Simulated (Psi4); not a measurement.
# U-r2SCAN/def2-TZVPPD run of BH2 (SMILES [BH2])

What is the vertical ionisation energy of BH2 at U-r2SCAN/def2-TZVPPD? 

Program for the calculation: Psi4 1.11.

1 further run of the same task is left out (set aside as unsound or not needed).

## (1) Starting point

BH2 has 3 atoms, charge 0, and is taken as a doublet. As SMILES, `[BH2]`. The coordinates come from a PBE0-D4/def2-TZVP relaxation.

Bond lengths: B1–H2 1.191 Å, B1–H3 1.191 Å. Angles: H2–B1–H3 129.4°.

## (2) Energy and forces at U-r2SCAN/def2-TZVPPD

File input.dat:

```
memory 2.2 GB

molecule {
  0 2
  B      0.265070    -0.167660     0.129730
  H      0.292070     1.014920     0.270850
  H     -0.557150    -0.847260    -0.400590
  symmetry c1
}

set globals {
  basis                def2-TZVPPD
  reference            uks
  puream               true
  e_convergence        1e-09
  d_convergence        1e-08
  scf_type             pk
  dft_radial_points    99
  dft_spherical_points 590
  maxiter              100
}

E, wfn = gradient('r2scan', return_wfn=True)
oeprop(wfn, 'LOWDIN_CHARGES', 'WIBERG_LOWDIN_INDICES', 'QUADRUPOLE')
```

The run is started by

```console
$ psi4 -i input.dat -o output.dat -n 1
```

output.dat:

```text
[...]
  Running in c1 symmetry.
[...]
  Nuclear repulsion =    4.687773207578663
[...]
  Multiplicity = 2
[...]
  Nalpha       = 4
  Nbeta        = 3
[...]
    Number of basis functions: 71
[...]
   @UKS iter   1:   -25.87972849703270   -4.11488e-01   3.11156e-03 ADIIS/DIIS
[...]
   @UKS iter   9:   -25.91688176460434   -1.66729e-11   6.15163e-09 DIIS
[...]
   @S^2 Observed:                7.533887476E-01
[...]
    Orbital Energies [Eh]
    ---------------------
    Alpha Occupied:
       1A     -6.677651     2A     -0.478881     3A     -0.348656
       4A     -0.194725
    Alpha Virtual:
       5A     -0.111445     6A      0.037265     7A      0.097970
       8A      0.108222     9A      0.119262    10A      0.129306
      11A      0.142003    12A      0.146797    13A      0.148028
      14A      0.167117    15A      0.206340    16A      0.245150
      17A      0.273521    18A      0.325599    19A      0.329263
      20A      0.337927    21A      0.339164    22A      0.413500
      23A      0.419677    24A      0.506551    25A      0.532954
[...]
  @UKS Final Energy:   -25.91688176460434
   => Energetics <=
    Nuclear Repulsion Energy =              4.6877732075786627
    One-Electron Energy =                 -42.9430324395388965
    Two-Electron Energy =                  17.0456041327679593
    DFT Exchange-Correlation Energy =      -4.7072266654120725
    Empirical Dispersion Energy =           0.0000000000000000
    VV10 Nonlocal Energy =                  0.0000000000000000
    Total Energy =                        -25.9168817646043443
[...]
  -Total Gradient:
     Atom            X                  Y                   Z
    ------   -----------------  -----------------  -----------------
       1        0.000407371580    -0.000232376226     0.000000000193
       2        0.000153019280     0.000879060344    -0.000000000095
       3       -0.000679912148    -0.000578393370    -0.000000000095
[...]
 Multipole Moments:
 ------------------------------------------------------------------------------------
     Multipole            Electronic (a.u.)      Nuclear  (a.u.)        Total (a.u.)
 ------------------------------------------------------------------------------------
 L = 1.  Multiply by 2.5417464519 to convert [e a0] to [Debye]
 Dipole X            :          0.6120412           -0.7658046           -0.1537635
 Dipole Y            :         -0.3497026            0.4375592            0.0878566
 Dipole Z            :          0.0000000           -0.0000000            0.0000000
 Magnitude           :                                                    0.1770932
 L = 2.  Multiply by 1.3450342976 to convert [e a0^2] to [Debye ang]
 Quadrupole XX       :         -9.9046759            3.1196193           -6.7850566
 Quadrupole XY       :         -2.6167039            2.9510010            0.3342971
[...]
```

Run time: 45 s. Hardware: 1 thread of Intel Xeon at 2.50GHz (Skylake/Cascade Lake), shared host; peak memory 1.1 GiB.

## (3) The singlet cation: a single-point energy at r2SCAN/def2-TZVPPD

File bh2.xyz:

```xyz
3
BH2
B      0.265070    -0.167660     0.129730
H      0.292070     1.014920     0.270850
H     -0.557150    -0.847260    -0.400590
```

File run.py:

```python
import psi4

psi4.set_memory(2200000000)
psi4.set_num_threads(1)
psi4.set_output_file('psi4.out', False)

with open('bh2.xyz') as f:
    atoms = ''.join(f.readlines()[2:])
m = psi4.geometry('1 1\n' + atoms + 'symmetry c1\nno_reorient\nno_com')

psi4.set_options({
    'puream': True,
    'e_convergence': 1e-09,
    'd_convergence': 1e-08,
    'scf_type': 'pk',
    'dft_radial_points': 99,
    'dft_spherical_points': 590,
})

E, wfn = psi4.energy('r2scan/def2-TZVPPD', return_wfn=True)
print(f'total energy {E:.8f} hartree = {E * 27.211386:.5f} eV')
```

The run is started by

```console
$ python run.py
```

psi4.out:

```text
[...]
  Running in c1 symmetry.
[...]
  Nuclear repulsion =    4.687773207578664
[...]
  Multiplicity = 1
[...]
  Nalpha       = 3
  Nbeta        = 3
[...]
    Number of basis functions: 71
[...]
   @RKS iter   1:   -25.56185164930624   -9.36107e-02   1.79738e-03 ADIIS/DIIS
[...]
   @RKS iter   8:   -25.57386295361923   -5.98988e-12   1.59497e-09 DIIS
[...]
    Orbital Energies [Eh]
    ---------------------
    Doubly Occupied:
       1A     -7.107532     2A     -0.802540     3A     -0.679795
    Virtual:
       4A     -0.465425     5A     -0.423902     6A     -0.145756
       7A     -0.103773     8A     -0.101638     9A     -0.032899
      10A     -0.025536    11A     -0.017406    12A     -0.014005
      13A     -0.011033    14A     -0.009466    15A      0.043683
      16A      0.117113    17A      0.124886    18A      0.161413
      19A      0.162568    20A      0.171409    21A      0.173051
      22A      0.268022    23A      0.277818    24A      0.311420
      25A      0.311936    26A      0.345180    27A      0.384830
[...]
  @RKS Final Energy:   -25.57386295361923
   => Energetics <=
    Nuclear Repulsion Energy =              4.6877732075786636
    One-Electron Energy =                 -40.4231273688145762
    Two-Electron Energy =                  14.5731064812517452
    DFT Exchange-Correlation Energy =      -4.4116152736350696
    Empirical Dispersion Energy =           0.0000000000000000
    VV10 Nonlocal Energy =                  0.0000000000000000
    Total Energy =                        -25.5738629536192335
[...]
 Multipole Moments:
 ------------------------------------------------------------------------------------
     Multipole            Electronic (a.u.)      Nuclear  (a.u.)        Total (a.u.)
 ------------------------------------------------------------------------------------
 L = 1.  Multiply by 2.5417464519 to convert [e a0] to [Debye]
 Dipole X            :         -1.4277105            2.0036199            0.5759095
 Dipole Y            :          0.9030565           -1.2673259           -0.3642694
 Dipole Z            :         -0.6987369            0.9805978            0.2818608
 Magnitude           :                                                    0.7374344
[...]
```

The script printed:

```text
total energy -25.57386295 hartree = -695.90026 eV
```

Run time: 23 s. Hardware: 1 thread of Intel Xeon at 2.50GHz (Skylake/Cascade Lake), shared host; peak memory 1.1 GiB.

## (4) Summary of results

At U-r2SCAN/def2-TZVPPD:

| quantity | value |
| --- | --- |
| doublet BH2: total energy | -25.91688 Eh |
| doublet BH2: dipole moment | 0.45 D |
| doublet BH2: HOMO energy (highest over α and β) | -5.30 eV |
| doublet BH2: LUMO energy (lowest over α and β) | -3.03 eV |
| doublet BH2: ⟨S²⟩ | 0.753 |
| doublet BH2: largest force on an atom | 0.046 eV/Å |
| singlet cation: total energy | -25.57386 Eh |
| singlet cation: HOMO energy | -18.50 eV |
| singlet cation: LUMO energy | -12.66 eV |
| singlet cation: HOMO–LUMO gap | 5.83 eV |
| vertical ionisation energy (to the singlet cation) | 9.334 eV |

What this shows: Removing an electron at fixed nuclei costs 9.33 eV (901 kJ/mol). 
